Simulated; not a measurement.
Wurtzite BeO was calculated with HSE06 form with 35 % exact exchange (plane waves, PAW).

The input as run:

Input:
```yaml
crystal:
  lattice:
    - [2.6928026938, 0.0, 0.0]
    - [-1.3464013469, 2.3320355402, 0.0]
    - [0.0, 0.0, 4.3727690283]
  atoms:
    - { symbol: Be, position: [0.3333333333, 0.6666666667, -0.0001137232] }
    - { symbol: Be, position: [0.6666666667, 0.3333333333, 0.4998862768] }
    - { symbol: O, position: [0.3333333333, 0.6666666667, 0.3776137232] }
    - { symbol: O, position: [0.6666666667, 0.3333333333, 0.8776137232] }
basis:
  ecutwfc: 460
  ecutrho_ratio: 4
  xc_grid: 2
kpoints:
  mp_grid: { grid: [12, 12, 6] }
hamiltonian:
  xc: { preset: hse06, exx: 0.35 }
  dispersion: none
  pseudopotentials: { kind: paw }
scf:
  occupations: { method: fermi_dirac, width: 0.01 }
  convergence: { dr2_threshold: 0.0000000004 }
output:
  forces: true
  stress: true
  eigenvalues: true
```

Output (set-up and result lines):

```
WARN output.stress: scf.exx.energy_threshold = 1e-6 eV is looser than the 4e-8 eV advised for a stress under a hybrid functional (1e-8 eV for each atom of the …
Crystal: 4 atoms, lattice volume = 27.460 Å³
Basis set: ecut = 460 eV, 615 PW (Γ), exchange–correlation on 40×40×64 points (8 copies of the dense FFT grid, shifted against one another)
Bands: 12, of which v1, the nominal top of the filled ones, is band 8 counted from 1 (7 counted from 0)
Symmetry: 12 space group operations
Space group: P63mc (ITA 186), of the structure as read, at distance tolerance 3.0e-5 Å
k-points: 76 of 864 (time reversal used)
SCF iter   1: F=—  HF=-1326.401098 eV  |F-HF|=—  |Δ(HF+E_count)|=         —  Δρ=1.33e-3  dr2=6.28e-5
SCF iter   2: F=-1326.401430 eV  HF=-1326.401417 eV  |F-HF|=1.36e-5  |Δ(HF+E_count)|=   3.18e-4  Δρ=6.75e-4  dr2=1.35e-5
Crystal: 4 atoms, lattice volume = 27.460 Å³
Initial density: handed on by an earlier stage of this run
Functional: x = pbe(κ = 0.804, μ = 0.2195149727645171) + 0.35 (exact − pbe) at short range (hse, ω = 0.20786987370883472 Å⁻¹), c = pbe(β = 0.06672455060314922)
  ...
Crystal: 4 atoms, lattice volume = 27.460 Å³
SCF iter   5: F=—  HF=-1326.643140 eV  |F-HF|=—  |Δ(HF+E_count)|=   8.10e-9  Δρ=2.92e-6  dr2=1.59e-9
SCF iter   6: F=-1326.643140 eV  HF=-1326.643140 eV  |F-HF|=1.14e-12  |Δ(HF+E_count)|=  5.98e-10  Δρ=7.14e-8  dr2=2.10e-11
SCF 3 converged in 6 iterations: F = -1326.643140 eV  dr2 = 2.10e-11
Free energy (F): -1326.643140 eV
Internal energy: -1326.643140 eV  (E = F + TS)
E sigma→0 (E₀):  -1326.643140 eV
Fermi energy:    9.337439 eV
--- Forces (eV/Å), atoms counted from 1 ---
  atom   1  Be     0.00000000     0.00000000    -0.00763722
  atom   2  Be     0.00000000    -0.00000000    -0.00763722
  atom   3  O     -0.00000000     0.00000000     0.00762371
  atom   4  O      0.00000000     0.00000000     0.00762371
--- Stress (GPa, compression-positive) ---
       -4.272318       0.000000      -0.000000
        0.000000      -4.272318       0.000000
       -0.000000       0.000000      -4.498860
  P = ⅓ Tr σ = -4.3478 GPa (-43.478 kbar)
```

The PAW data were made under PBE.

Note: cell and atoms aren't relaxed at this level (pressure -4.3 GPa).

The result took about 2.4 core-minutes (a rough figure).
